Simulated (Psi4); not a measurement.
**wB97M-V/jun-cc-pVDZ (sweep point 2) run of C2H4N+ (SMILES CC#[NH+])**

Aim: the vertical ionisation energy of C2H4N+ at wB97M-V/jun-cc-pVDZ (sweep point 2), from 2 runs. 

The results are computed with Psi4 1.11.

## (1) The structure to begin with

C2H4N+ has 7 atoms, charge +1, and is taken as a singlet. As SMILES, `CC#[NH+]`. The shape is that of a GFN2-xTB optimisation.

Bond lengths: C1–C2 1.386 Å, C2–N3 1.148 Å, C1–H4 1.095 Å, C1–H5 1.095 Å, C1–H6 1.095 Å, N3–H7 1.002 Å. Angles: C1–C2–N3 179.8°, C2–C1–H4 110.0°, C2–C1–H5 110.2°, C2–C1–H6 110.2°, C2–N3–H7 179.6°, H4–C1–H5 108.8°, H4–C1–H6 108.8°, H5–C1–H6 108.8°.

## (2) A single-point energy at wB97M-V/jun-cc-pVDZ (sweep point 2)

File job.py:

```python
import psi4

psi4.set_memory(1600000000)
psi4.set_num_threads(1)
psi4.set_output_file('c2h4n.out', False)

m = psi4.geometry("""
1 1
C     -1.29567182     0.98156154    -0.52487143
C      0.69526804    -0.51719914     0.28294869
N      2.34184310    -1.76477743     0.94637484
H     -2.82497048    -0.20656596    -1.25627103
H     -0.66518360     2.25816603    -2.02707142
H     -2.02257387     2.11114533     1.04985625
H      3.77128863    -2.86234926     1.52901520
units bohr
symmetry c1
""")

psi4.set_options({
    'basis': 'jun-cc-pVDZ',
    'puream': True,
    'scf_type': 'pk',
    'dft_radial_points': 99,
    'dft_spherical_points': 590,
})

result, w = psi4.energy("wb97m-v", return_wfn=True)
print('E =', round(result, 9))
```

The run is started by

```
python job.py
```

c2h4n.out:

```text
[...]
  Running in c1 symmetry.
[...]
  Nuclear repulsion =   66.184252600195038
[...]
  Multiplicity = 1
[...]
  Nalpha       = 11
  Nbeta        = 11
[...]
    Number of basis functions: 74
[...]
   @RKS iter   1:  -132.92191681628751   -2.45901e-01   5.78757e-03 ADIIS/DIIS
[...]
   @RKS iter   8:  -133.00885845517740   -2.14187e-08   2.68829e-07 DIIS
[...]
    Orbital Energies [Eh]
    ---------------------
    Doubly Occupied:
       1A    -14.847620     2A    -10.739251     3A    -10.620086
       4A     -1.364986     5A     -1.155521     6A     -1.023104
       7A     -0.849252     8A     -0.813888     9A     -0.813835
      10A     -0.715386    11A     -0.715366
[...]
  @RKS Final Energy:  -133.00885845517740
   => Energetics <=
    Nuclear Repulsion Energy =             66.1842526001950375
    One-Electron Energy =                -302.7781490281330434
    Two-Electron Energy =                 116.7997031723297994
    DFT Exchange-Correlation Energy =     -13.3045862241853605
    Empirical Dispersion Energy =           0.0000000000000000
    VV10 Nonlocal Energy =                  0.0899210246161461
    Total Energy =                       -133.0088584551774034
[...]
 Multipole Moments:
 ------------------------------------------------------------------------------------
     Multipole            Electronic (a.u.)      Nuclear  (a.u.)        Total (a.u.)
 ------------------------------------------------------------------------------------
 L = 1.  Multiply by 2.5417464519 to convert [e a0] to [Debye]
 Dipole X            :          2.1621331           -1.9917418            0.1703913
 Dipole Y            :         -1.6247621            1.4888568           -0.1359053
 Dipole Z            :          0.8763151           -0.8056220            0.0706931
 Magnitude           :                                                    0.2291309
[...]
```

On the terminal:

```text
E = -133.008858455
```

Run time: 56 s. Hardware: 1 thread of AMD EPYC 9R45 (Zen 5), shared host; peak memory 1 GiB.

## (3) Doublet [C2H4N]2+ at the same level

File calc.py:

```python
import psi4

psi4.set_memory('1600 MB')
psi4.set_num_threads(1)
psi4.core.set_output_file('c2h4n.out', False)

mol = psi4.geometry("""
2 2
C     -1.29567182     0.98156154    -0.52487143
C      0.69526804    -0.51719914     0.28294869
N      2.34184310    -1.76477743     0.94637484
H     -2.82497048    -0.20656596    -1.25627103
H     -0.66518360     2.25816603    -2.02707142
H     -2.02257387     2.11114533     1.04985625
H      3.77128863    -2.86234926     1.52901520
units bohr
symmetry c1
""")

psi4.set_options({
    'reference': 'uks',
    'puream': True,
    'scf_type': 'pk',
    'dft_radial_points': 99,
    'dft_spherical_points': 590,
    'maxiter': 150,
})

E, wfn = psi4.energy("wb97m-v/jun-cc-pVDZ", return_wfn=True)
print('E =', round(E, 9))
for k, v in sorted(psi4.core.scalar_variables().items()):
    print(f'{k:45s} {v:18.10f}')
```

The run is started by

```
python calc.py
```

c2h4n.out:

```text
[...]
  Running in c1 symmetry.
[...]
  Nuclear repulsion =   66.184252600195038
[...]
  Multiplicity = 2
[...]
  Nalpha       = 11
  Nbeta        = 10
[...]
    Number of basis functions: 74
[...]
   @UKS iter   1:  -132.22321711877689    4.52798e-01   3.85386e-03 DIIS/ADIIS
[...]
   @UKS iter  10:  -132.27518935259417   -7.45642e-08   9.24419e-07 DIIS
[...]
   @S^2 Observed:                7.700393351E-01
[...]
    Orbital Energies [Eh]
    ---------------------
    Alpha Occupied:
       1A    -15.204104     2A    -11.061929     3A    -10.933115
       4A     -1.707488     5A     -1.460220     6A     -1.334316
       7A     -1.152705     8A     -1.136819     9A     -1.117204
      10A     -1.047536    11A     -1.020272
    Alpha Virtual:
      12A     -0.470960    13A     -0.455447    14A     -0.336877
      15A     -0.295550    16A     -0.259253    17A     -0.253711
      18A     -0.248822    19A     -0.216363    20A     -0.212557
      21A     -0.207188    22A     -0.186514    23A     -0.170726
      24A     -0.168327    25A     -0.110026    26A     -0.106977
[...]
  @UKS Final Energy:  -132.27518935259417
   => Energetics <=
    Nuclear Repulsion Energy =             66.1842526001950375
    One-Electron Energy =                -295.6139849681071610
    Two-Electron Energy =                 110.1763807424866570
    DFT Exchange-Correlation Energy =     -13.1086504360444795
    Empirical Dispersion Energy =           0.0000000000000000
    VV10 Nonlocal Energy =                  0.0868127088757875
    Total Energy =                       -132.2751893525941682
[...]
 Multipole Moments:
 ------------------------------------------------------------------------------------
     Multipole            Electronic (a.u.)      Nuclear  (a.u.)        Total (a.u.)
 ------------------------------------------------------------------------------------
 L = 1.  Multiply by 2.5417464519 to convert [e a0] to [Debye]
 Dipole X            :          1.7890173           -1.9917418           -0.2027245
 Dipole Y            :         -1.4722996            1.4888568            0.0165572
 Dipole Z            :          0.7272412           -0.8056220           -0.0783808
 Magnitude           :                                                    0.2179791
[...]
```

The script printed:

```text
E = -132.275189353
CURRENT ENERGY                                   -132.2751893526
CURRENT REFERENCE ENERGY                         -132.2751893526
DD SOLVATION ENERGY                                 0.0000000000
DFT FUNCTIONAL TOTAL ENERGY                      -132.2751893526
DFT TOTAL ENERGY                                 -132.2751893526
DFT VV10 ENERGY                                     0.0868127089
DFT XC ENERGY                                     -13.1086504360
GRID ELECTRONS ALPHA                               10.9999999839
GRID ELECTRONS BETA                                 9.9999999573
GRID ELECTRONS TOTAL                               20.9999999412
NUCLEAR REPULSION ENERGY                           66.1842526002
ONE-ELECTRON ENERGY                              -295.6139849681
PCM POLARIZATION ENERGY                             0.0000000000
PE ENERGY                                           0.0000000000
SCF ITERATION ENERGY                             -132.2751893526
SCF ITERATIONS                                     10.0000000000
SCF TOTAL ENERGY                                 -132.2751893526
TWO-ELECTRON ENERGY                               110.1763807425
XC GRID RADIAL POINTS                              99.0000000000
XC GRID SPHERICAL POINTS                          590.0000000000
XC GRID TOTAL POINTS                           392916.0000000000
```

Run time: 79 s. Hardware: 1 thread of AMD EPYC 9R45 (Zen 5), shared host; peak memory 1 GiB.

## (4) Outcome

At wB97M-V/jun-cc-pVDZ (sweep point 2):

| quantity | value |
| --- | --- |
| singlet C2H4N+: total energy | -133.00886 Eh |
| singlet C2H4N+: HOMO energy | -19.47 eV |
| singlet C2H4N+: LUMO energy | -4.50 eV |
| singlet C2H4N+: HOMO–LUMO gap | 14.96 eV |
| doublet [C2H4N]2+: total energy | -132.27519 Eh |
| doublet [C2H4N]2+: HOMO energy (highest over α and β) | -27.33 eV |
| doublet [C2H4N]2+: LUMO energy (lowest over α and β) | -20.44 eV |
| doublet [C2H4N]2+: ⟨S²⟩ | 0.770 |
| vertical ionisation energy (to the doublet dication) | 19.964 eV |

**Reading.** Removing an electron at fixed nuclei costs 19.96 eV (1926 kJ/mol). −ε(HOMO) before ionisation, 19.47 eV, is 0.50 eV below this ionisation energy.
